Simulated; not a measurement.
System: body-centred tetragonal In. Method: LC-ωPBE (PAW).

From the output:

```
WARN output.stress: scf.exx.energy_threshold = 1e-6 eV is looser than the 1e-8 eV advised for a stress under a hybrid functional (1e-8 eV for each atom of the …
Crystal: 1 atoms, lattice volume = 24.882 Å³
Basis set: ecut = 460 eV, 557 PW (Γ), exchange–correlation on 48×48×48 points (8 copies of the dense FFT grid, shifted against one another)
Bands: 11, of which v1, the nominal top of the filled ones, is band 7 counted from 1 (6 counted from 0)
Symmetry: 16 space group operations
Space group: I4/mmm (ITA 139), of the structure as read, at distance tolerance 2.9e-5 Å
k-points: 244 of 2744
SCF iter   1: F=—  HF=-5597.816667 eV  |F-HF|=—  |Δ(HF+E_count)|=         —  Δρ=3.02e-3  dr2=1.44e-3
SCF iter   2: F=—  HF=-5597.816506 eV  |F-HF|=—  |Δ(HF+E_count)|=   1.61e-4  Δρ=1.23e-3  dr2=2.51e-4
  ...
SCF 1 converged in 6 iterations: F = -5597.816458 eV  dr2 = 2.82e-11
Crystal: 1 atoms, lattice volume = 24.882 Å³
Initial density: handed on by an earlier stage of this run
  ...
Crystal: 1 atoms, lattice volume = 24.882 Å³
SCF 3 converged in 6 iterations: F = -5595.640970 eV  dr2 = 4.59e-12
Crystal: 1 atoms, lattice volume = 24.882 Å³
SCF 4 converged in 5 iterations: F = -5595.643185 eV  dr2 = 4.46e-11
Crystal: 1 atoms, lattice volume = 24.882 Å³
Crystal: 1 atoms, lattice volume = 24.882 Å³
SCF 6 converged in 4 iterations: F = -5595.640995 eV  dr2 = 3.11e-11
Crystal: 1 atoms, lattice volume = 24.882 Å³
SCF 7 converged in 5 iterations: F = -5595.643645 eV  dr2 = 2.02e-11
Crystal: 1 atoms, lattice volume = 24.882 Å³
Crystal: 1 atoms, lattice volume = 24.882 Å³
SCF 9 converged in 7 iterations: F = -5595.643681 eV  dr2 = 1.99e-12
Crystal: 1 atoms, lattice volume = 24.882 Å³
SCF 10 converged in 5 iterations: F = -5595.643874 eV  dr2 = 7.30e-12
Crystal: 1 atoms, lattice volume = 24.882 Å³
SCF 11 converged in 5 iterations: F = -5595.644983 eV  dr2 = 1.97e-11
Crystal: 1 atoms, lattice volume = 24.882 Å³
Crystal: 1 atoms, lattice volume = 24.882 Å³
SCF iter   5: F=—  HF=-5595.645375 eV  |F-HF|=—  |Δ(HF+E_count)|=   4.49e-9  Δρ=1.33e-6  dr2=9.54e-10
SCF iter   6: F=-5595.645375 eV  HF=-5595.645375 eV  |F-HF|=3.64e-12  |Δ(HF+E_count)|=   1.41e-9  Δρ=2.33e-7  dr2=1.72e-11
SCF 13 converged in 6 iterations: F = -5595.645375 eV  dr2 = 1.72e-11
Free energy (F): -5595.645375 eV
Internal energy: -5595.645234 eV  (E = F + TS)
E sigma→0 (E₀):  -5595.645304 eV
Fermi energy:    10.717777 eV
--- Stress (GPa, compression-positive) ---
       -0.239332      -0.000000       0.000000
       -0.000000      -0.239332       0.000000
        0.000000       0.000000       0.227662
  P = ⅓ Tr σ = -0.0837 GPa (-0.837 kbar)
```

### Question
Write an input file that could have produced this run (the log leaves some choices open).

### Answer
One answer among several that fit: 
Input:
```yaml
crystal:
  lattice:
    - [-1.5893180011, 1.5893180011, 2.4626812927]
    - [1.5893180011, -1.5893180011, 2.4626812927]
    - [1.5893180011, 1.5893180011, -2.4626812927]
  atoms:
    - { symbol: In, position: [0.0, 0.0, 0.0] }
basis:
  ecutwfc: 460
  ecutrho_ratio: 4
  xc_grid: 2
kpoints:
  mp_grid: { grid: [14, 14, 14] }
hamiltonian:
  xc: lc_wpbe
  dispersion: none
  pseudopotentials: { kind: paw }
scf:
  occupations: { method: fermi_dirac, width: 0.05 }
  convergence: { dr2_threshold: 0.0000000001 }
output:
  forces: false
  stress: true
  eigenvalues: true
```

The PAW data were made under PBE.

Note: the run warned that the count of filled bands differs between k points.

It cost roughly 17 core-minutes of CPU time.

The program is a quantum-chemistry and plane-wave code.
